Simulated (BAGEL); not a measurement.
# RI-MP2/def2-SVP (density fitting with cc-pvqz-jkfit) run of C4H6 (1-methylcyclopropene)

What is the energy change on altering one bond length of C4H6 (1-methylcyclopropene) at RI-MP2/def2-SVP (density fitting with cc-pvqz-jkfit)? 

The results are computed with BAGEL 1.2.2.

2 further runs of the same task are left out: 2 set aside as unsound or not needed. Runs told in other sessions of the task aren't counted.

## Step 1: The molecule

C4H6 has 10 atoms, charge 0, and is taken as a singlet. As SMILES, `CC1=CC1`. Geometry: relaxed at PBE0-D4/def2-TZVP.

Bond lengths: C1–C2 1.466 Å, C2–C3 1.289 Å, C2–C4 1.499 Å, C3–C4 1.499 Å, C1–H5 1.091 Å, C1–H6 1.094 Å, C1–H7 1.094 Å, C3–H8 1.077 Å, C4–H9 1.092 Å, C4–H10 1.092 Å. Some angles: C1–C2–C3 152.0°, C1–C2–C4 143.5°, C3–C2–C4 64.5°, C2–C3–C4 64.5°, C2–C4–C3 50.9°, C2–C1–H5 111.7°, C2–C1–H6 110.4°, C2–C1–H7 110.4°, C2–C3–H8 150.2°, C4–C3–H8 145.2°.

## Step 2: A single-point energy at RI-MP2/def2-SVP (density fitting with cc-pvqz-jkfit)

input.json reads:

```json
{ "bagel" : [

{
  "title" : "molecule",
  "basis" : "svp",
  "df_basis" : "cc-pvqz-jkfit",
  "angstrom" : true,
  "geometry" : [
    { "atom" : "C", "xyz" : [   -1.052000,    0.764450,   -0.696000 ] },
    { "atom" : "C", "xyz" : [   -0.077490,   -0.131870,   -0.065620 ] },
    { "atom" : "C", "xyz" : [    0.394240,   -1.304990,    0.184780 ] },
    { "atom" : "C", "xyz" : [    1.141980,   -0.163730,    0.805090 ] },
    { "atom" : "H", "xyz" : [   -1.795560,    0.210480,   -1.271520 ] },
    { "atom" : "H", "xyz" : [   -1.567100,    1.360960,    0.062940 ] },
    { "atom" : "H", "xyz" : [   -0.545630,    1.469970,   -1.361510 ] },
    { "atom" : "H", "xyz" : [    0.347530,   -2.374650,    0.071740 ] },
    { "atom" : "H", "xyz" : [    1.046760,    0.029530,    1.875710 ] },
    { "atom" : "H", "xyz" : [    2.107280,    0.139860,    0.394370 ] }
  ]
},
{
  "title" : "hf"
},
{
  "title" : "mp2",
  "ncore" : 4
}

]}
```

On the command line:

```console
$ BAGEL_NUM_THREADS=1 BAGEL input.json > input.out
```

Standard output:

```text
* using 1 threads per process

  ===============================================================
  ===============================================================

  *** Geometry ***

  { "atom" : "C", "xyz" : [     -1.987992,      1.444601,     -1.315249 ] },
  { "atom" : "C", "xyz" : [     -0.146435,     -0.249198,     -0.124004 ] },
  { "atom" : "C", "xyz" : [      0.745006,     -2.466074,      0.349184 ] },
  { "atom" : "C", "xyz" : [      2.158029,     -0.309405,      1.521400 ] },
  { "atom" : "H", "xyz" : [     -3.393117,      0.397750,     -2.402825 ] },
  { "atom" : "H", "xyz" : [     -2.961390,      2.571842,      0.118939 ] },
  { "atom" : "H", "xyz" : [     -1.031091,      2.777841,     -2.572881 ] },
  { "atom" : "H", "xyz" : [      0.656737,     -4.487438,      0.135569 ] },
  { "atom" : "H", "xyz" : [      1.978090,      0.055804,      3.544578 ] },
  { "atom" : "H", "xyz" : [      3.982182,      0.264297,      0.745251 ] },

  Number of auxiliary basis functions:      730

  Since a DF basis is specified, we compute 2- and 3-index integrals:
    o Being stored without compression. Storage requirement is 0.043 GB

  Number of basis functions:       86
  Number of electrons      :       30

    * METHOD: MOLECULE                             0.58

  *** RHF ***

  === Nuclear Repulsion ===
   108.7347704918

      * DIIS with orbital gradients will be used.

  === RHF iteration (svp) ===
      0       -154.62748590          0.01445288           0.08
      1       -154.74175976          0.00616815           0.08
      2       -154.75700832          0.00141481           0.08
      3       -154.75823707          0.00031793           0.08
      4       -154.75829051          0.00009877           0.08
      5       -154.75829603          0.00002685           0.08
      6       -154.75829663          0.00001366           0.08
      7       -154.75829685          0.00000425           0.08
      8       -154.75829689          0.00000142           0.08
      9       -154.75829689          0.00000044           0.09
     10       -154.75829689          0.00000012           0.09
     11       -154.75829689          0.00000003           0.08
     12       -154.75829689          0.00000001           0.09
     13       -154.75829689          0.00000000           0.09
    * SCF iteration converged.

    * Permanent dipole moment:
           (    0.286552,    -0.074482,     0.199281) a.u.

    * METHOD: HF                                   1.36

  *** RHF ***

  === Nuclear Repulsion ===
   108.7347704918

      * DIIS with orbital gradients will be used.

  === RHF iteration (svp) ===
      0       -154.75829689          0.00000000           0.08
    * SCF iteration converged.

    * Permanent dipole moment:
           (    0.286551,    -0.074482,     0.199281) a.u.

  === DF-MP2 calculation ===

    * freezing 4 orbitals
    * 3-index integral transformation done
    * assembly done

      MP2 correlation energy:   -0.5441150652      0.07

      MP2 total energy:       -155.3024119547

    * METHOD: MP2                                  0.26

  ===============================================================
```

Run time: 2.3 s. Hardware: 1 thread of Arm Neoverse V1, shared host; peak memory 0.15 GiB.

## Step 3: The distorted shape at the same level

calc.json reads:

```json
{ "bagel" : [

{
  "title" : "molecule",
  "basis" : "svp",
  "df_basis" : "cc-pvqz-jkfit",
  "angstrom" : true,
  "geometry" : [
    { "atom" : "C", "xyz" : [      -1.341574,       0.673378,      -0.572791 ] },
    { "atom" : "C", "xyz" : [      -0.367064,      -0.222942,       0.057589 ] },
    { "atom" : "C", "xyz" : [       0.104666,      -1.396062,       0.307989 ] },
    { "atom" : "C", "xyz" : [       0.852406,      -0.254802,       0.928299 ] },
    { "atom" : "H", "xyz" : [      -2.085134,       0.119408,      -1.148311 ] },
    { "atom" : "H", "xyz" : [      -1.856674,       1.269888,       0.186149 ] },
    { "atom" : "H", "xyz" : [      -0.835204,       1.378898,      -1.238301 ] },
    { "atom" : "H", "xyz" : [       0.057956,      -2.465722,       0.194949 ] },
    { "atom" : "H", "xyz" : [       0.757186,      -0.061542,       1.998919 ] },
    { "atom" : "H", "xyz" : [       2.107280,       0.139860,       0.394370 ] }
  ]
},

{ "title" : "hf" },

{ "title" : "mp2", "ncore" : 4 }

]}
```

On the command line:

```console
$ BAGEL_NUM_THREADS=1 BAGEL calc.json > calc.out
```

Standard output:

```text
* using 1 threads per process

  ===============================================================
  ===============================================================

  *** Geometry ***

  { "atom" : "C", "xyz" : [     -2.535207,      1.272500,     -1.082418 ] },
  { "atom" : "C", "xyz" : [     -0.693650,     -0.421299,      0.108827 ] },
  { "atom" : "C", "xyz" : [      0.197790,     -2.638175,      0.582015 ] },
  { "atom" : "C", "xyz" : [      1.610814,     -0.481506,      1.754231 ] },
  { "atom" : "H", "xyz" : [     -3.940332,      0.225648,     -2.169993 ] },
  { "atom" : "H", "xyz" : [     -3.508605,      2.399741,      0.351771 ] },
  { "atom" : "H", "xyz" : [     -1.578307,      2.605740,     -2.340050 ] },
  { "atom" : "H", "xyz" : [      0.109521,     -4.659539,      0.368400 ] },
  { "atom" : "H", "xyz" : [      1.430874,     -0.116298,      3.777409 ] },
  { "atom" : "H", "xyz" : [      3.982182,      0.264297,      0.745251 ] },

  Number of auxiliary basis functions:      730

  Since a DF basis is specified, we compute 2- and 3-index integrals:
    o Being stored without compression. Storage requirement is 0.043 GB

  Number of basis functions:       86
  Number of electrons      :       30

    * METHOD: MOLECULE                             0.58

  *** RHF ***

  === Nuclear Repulsion ===
   107.6290966813

      * DIIS with orbital gradients will be used.

  === RHF iteration (svp) ===
      0       -154.58885847          0.01413443           0.08
      1       -154.70107479          0.00627704           0.08
      2       -154.71755550          0.00146637           0.08
      3       -154.71893890          0.00033329           0.08
      4       -154.71899994          0.00009749           0.08
      5       -154.71900585          0.00002899           0.08
      6       -154.71900648          0.00001430           0.08
      7       -154.71900670          0.00000410           0.08
      8       -154.71900673          0.00000162           0.08
      9       -154.71900674          0.00000068           0.09
     10       -154.71900674          0.00000021           0.09
     11       -154.71900674          0.00000008           0.09
     12       -154.71900674          0.00000003           0.09
     13       -154.71900674          0.00000001           0.09
    * SCF iteration converged.

    * Permanent dipole moment:
           (    0.529494,     0.006556,     0.172892) a.u.

    * METHOD: HF                                   1.37

  *** RHF ***

  === Nuclear Repulsion ===
   107.6290966813

      * DIIS with orbital gradients will be used.

  === RHF iteration (svp) ===
      0       -154.71900674          0.00000000           0.09
    * SCF iteration converged.

    * Permanent dipole moment:
           (    0.529494,     0.006556,     0.172892) a.u.

  === DF-MP2 calculation ===

    * freezing 4 orbitals
    * 3-index integral transformation done
    * assembly done

      MP2 correlation energy:   -0.5473901786      0.07

      MP2 total energy:       -155.2663969144

    * METHOD: MP2                                  0.26

  ===============================================================
```

Run time: 2.4 s. Hardware: 1 thread of Arm Neoverse V1, shared host; peak memory 0.15 GiB.

## Step 4: Results

Level: RI-MP2/def2-SVP (density fitting with cc-pvqz-jkfit), 4 core orbitals frozen.

| quantity | value |
| --- | --- |
| first shape: total energy | -155.30241 Eh |
| first shape: correlation energy (4 core orbitals frozen) | -544.1 mEh |
| distorted shape: total energy | -155.26640 Eh |
| distorted shape: correlation energy (4 core orbitals frozen) | -547.4 mEh |
| energy change with the C4–H10 bond stretched from 1.092 to 1.420 Å | 0.980 eV |

What this shows: With the C4–H10 bond stretched from 1.092 to 1.420 Å the energy rises by 0.98 eV (22.6 kcal/mol). The first shape isn't relaxed at this level, so the change isn't measured from a minimum.
